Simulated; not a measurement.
# A rate constant, worked out

An elementary step of CH$_{5}$AlO, singlet (CH₅AlO ([CH3][O][AlH2]) → CH₂O ([CH2][O]) + AlH₃ (still joined by a long Al–O bond); Al–O, C–H broken or loosened, Al–H formed or tightened). The start structure is the reactant molecule, and the electronic barrier above it is 2.131 eV by CCSD(T) at an estimated basis limit (MP2 extrapolated from triple and quadruple zeta, plus CCSD(T) − MP2 in triple zeta). Program: an electronic-structure code. Basis: def2-TZVPP and def2-QZVPP. Cores are frozen in the correlated methods. Extrapolation: Hartree–Fock as exp(−7.88 √X), correlation as X^−2.97. Harmonic wavenumbers at PBE0-D4/def2-TZVP, in cm⁻¹:

Start: 116, 151, 206, 551, 611, 705, 789, 1177, 1190, 1227, 1484, 1493, 1501, 1926, 1962, 3001, 3066, 3082.

Saddle: 355i, 160, 330, 461, 466, 528, 734, 774, 796, 1183, 1257, 1505, 1678, 1743, 1907, 1923, 3006, 3103.

Work out the transition-state-theory rate constant at 800 K from these numbers alone (harmonic vibrations; rotation, path degeneracy and anharmonicity left out), and the Wigner tunnelling factor. Use 1 cm⁻¹ = 1.2398 × 10⁻⁴ eV and k_B = 8.617 × 10⁻⁵ eV/K.

Zero-point energies, half the sums: start 24238/2 cm⁻¹ = 1.5026 eV; saddle, real modes only, 21554/2 cm⁻¹ = 1.3362 eV.
Barrier with zero-point energy: 2.131 + 1.3362 − 1.5026 = 1.9646 eV.
k_BT = 0.06894 eV, so the barrier is 28.50 k_BT.
Vibrational partition functions from the zero-point level, ln q = −Σ ln(1 − exp(−hν/k_BT)): start 6.412, saddle 5.163.
k = (k_BT/h) exp(ln q‡ − ln q) exp(−E0/k_BT), with log₁₀(k_BT/h in s⁻¹) = 13.22: log₁₀ k = 13.22 + (-1.249 − 28.50)/2.3026 = 0.30, so k ≈ 2 × 10^(0) s⁻¹.
Wigner factor: 1 + (hν‡/k_BT)²/24 = 1 + (0.64)²/24 = 1.02. A change of 1 kcal/mol (0.043 eV) in the barrier would change k by a factor of 1.9 at this temperature.

No T1 diagnostic of these runs exceeds 0.019.

Such eliminations are a main way in which metal alkyl precursors decompose in metal-organic vapour deposition.

Labels in which every atom is bracketed show which atoms are joined, not bond orders.

For scale, one of the runs: CCSD(T)/def2-TZVPP, 174 basis functions, launched by `dft run in.yaml --threads 2 --pin off --events-out ev --progress --plain --max-ram 4352MiB`. The run took 21 s on 2 CPU threads of an Intel Xeon Platinum 8259CL (shared host), with 1.5 GiB of host memory at its peak.
